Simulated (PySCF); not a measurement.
Compound: C₃H₅ClNO (doublet state).
Z-matrix (Å and degrees, GFN2-xTB geometry), rows numbered from 1:
```
N 
C   1  1.2873
O   2  1.2506  1  120.44
C   2  1.5196  1  119.14  3   179.21
C   4  1.5181  2  109.44  1   147.50
Cl  5  1.7882  4  109.34  2    51.10
H   1  1.0142  2  115.33  3    -0.40
H   4  1.0890  2  109.40  1    25.58
H   4  1.0926  2  107.50  1   -92.47
H   5  1.0895  4  111.81  2   169.34
H   5  1.0903  4  111.42  2   -66.77
```

The hyperfine couplings belong to this conformer and change with its torsions.

The species is `[NH]C(=O)CCCl` [radical].

Computed, not measured: PySCF, UKS B3LYP, pcH-1 on C Cl H N O, non-relativistic, mean-field spin-orbit, GIAO. Geometry: GFN2-xTB, one conformer, isolated molecule. A GFN2-xTB geometry isn't a minimum of the functional, and hyperfine couplings can be far from their values at a DFT geometry. No stability test was run, so a lower SCF solution isn't excluded.

Problem. Break the g tensor into its mass correction, gauge correction and orbital-Zeeman/spin–orbit terms.

Solution. 
```tsv
Δg (ppt)	1	2	3
relativistic mass correction	-0.32	-0.32	-0.32
gauge correction	0.03	0.05	0.04
orbital Zeeman/spin–orbit	-0.36	9.16	13.66
total	-0.64	8.89	13.38
```

So g = 2.00168, 2.01121, 2.01570 and g_iso = 2.00953; the tensor is rhombic: the two nearest values differ by 32 % of g3 − g1. Axes: g1 points within 13° of the N1–H7 bond.

Problem. Average each term over the three axes. Which is largest in size?

Solution. The orbital-Zeeman/spin–orbit term 7.49, the mass correction -0.32 and the gauge correction 0.04 ppt, for a total of 7.21 ppt. The orbital-Zeeman/spin–orbit term is the largest in size. The mass correction is the same along every axis, so the anisotropy comes from the other two: their spans along these axes are 0.02 (gauge) and 14.01 ppt (orbital Zeeman/spin–orbit).

Problem. What effective moment and Curie constant follow for a powder?

Solution. With the mean of g² = 4.0382 and S(S+1) = 0.75: μ_eff = √(⟨g²⟩S(S+1)) = 1.740 μB and χT = 0.12505·⟨g²⟩·S(S+1) = 0.379 cm³ K/mol (cgs; spin-Hamiltonian part alone).

Problem. At 9.634 GHz, how far is the centre of the isotropic spectrum from where a free electron (g = 2.002319) resonates?

Solution. B = hν/(g μB) with μB/h = 13.99624 MHz/mT gives 343.77 mT for the free electron and 342.53 mT at g_iso, 1.23 mT lower.

Problem. In a frozen sample, at which fields do the three g values resonate at 9.5, 34, 94 and 263 GHz (hyperfine left aside), and which band first spreads them over more than twice a line width of 1.0 mT?

Solution. 
| band | GHz | B(g3) mT | B(g2) mT | B(g1) mT | spread mT |
| --- | --- | --- | --- | --- | --- |
| X | 9.5 | 336.73 | 337.49 | 339.09 | 2.36 |
| Q | 34.0 | 1205.15 | 1207.84 | 1213.59 | 8.44 |
| W | 94.0 | 3331.90 | 3339.33 | 3355.23 | 23.33 |
| J | 263.0 | 9322.22 | 9343.02 | 9387.50 | 65.28 |

The spread grows in proportion to the frequency. X band is the first where it exceeds 2.0 mT.

The largest Mulliken spin populations are on O3 (+0.61), N1 (+0.29) and Cl6 (+0.13).

The HOMO–LUMO gaps are 7.70 eV among the α and 2.73 eV among the β orbitals.

The SMILES draws the unpaired electron on N1; the largest computed Mulliken spin population is on O3 (0.61 against 0.29).

The PySCF run behind this (11 atoms in its input) took 43 s of wall time on one thread of Arm Neoverse V2, with a peak memory of 0.74 GiB. The host was shared with other jobs.
